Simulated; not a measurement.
A run for the program: R-r2SCAN/def2-TZVPPD on Si2H6 (SMILES [SiH3][SiH3]). Files ending in .json are basis or fitting sets from the Basis Set Exchange.

Input:
```yaml
crystal:
  periodic: [false, false, false]
  atoms:
    - {symbol: Si, position_ang: [1.16315445, -0.03481229, 4.12383303]}
    - {symbol: Si, position_ang: [-1.17685641, -0.13775131, 4.00677915]}
    - {symbol: H, position_ang: [1.62112904, 1.37322096, 4.04177714]}
    - {symbol: H, position_ang: [1.78409950, -0.80305550, 3.01928667]}
    - {symbol: H, position_ang: [1.62256984, -0.60785281, 5.41317455]}
    - {symbol: H, position_ang: [-1.76690265, 0.47809161, 5.22074761]}
    - {symbol: H, position_ang: [-1.62824115, -1.54782940, 3.92322964]}
    - {symbol: H, position_ang: [-1.68387835, 0.59194148, 2.82013200]}
basis:
  gaussian:
    orbitals: def2-TZVPPD.json
hamiltonian:
  xc: {name: r2SCAN}
scf: {lower_state_search: off}
```

It printed:

```
WARN dft: RAYON_NUM_THREADS=1 ignored (pool sized by the plan → 1); use --threads N
Functional definition: r2SCAN
these checks for a lower state are left out or cut short: stability, starts, cluster_reference, orbital_swaps, neighbouring_geometries, increment
integrals: 0.11 GiB planned
964 factors; their error is unknown
mean field: 0.77 GiB planned
mean field evaluation 1: about -15850.7090 eV, gradient 1.5e1 eV
mean field evaluation 2: about -15851.3733 eV, gradient 7.6e0 eV
mean field evaluation 4: about -15851.5392 eV, gradient 4.6e-1 eV
mean field evaluation 8: about -15851.5067 eV, gradient 3.5e-3 eV
mean field evaluation 16: about -15851.5067 eV, gradient 3.7e-6 eV
mean field -15851.50666660 eV, -582.5321254603 hartree, gradient 3.7e-6 eV, S^2 0.000000; 0 other end points of the search recorded, 0 dependent functions left out
reference -15851.50668067 eV, -582.5321259776 hartree; 17, 17 occupied and 181, 181 virtual orbitals, 964 factors
Total energy: -15851.50668067 eV, -582.5321259776 hartree
Checks for a lower state left out: stability, starts, cluster_reference, orbital_swaps, neighbouring_geometries, increment
```

Self-consistency was reached.

Cost: roughly 2.6 core-seconds.
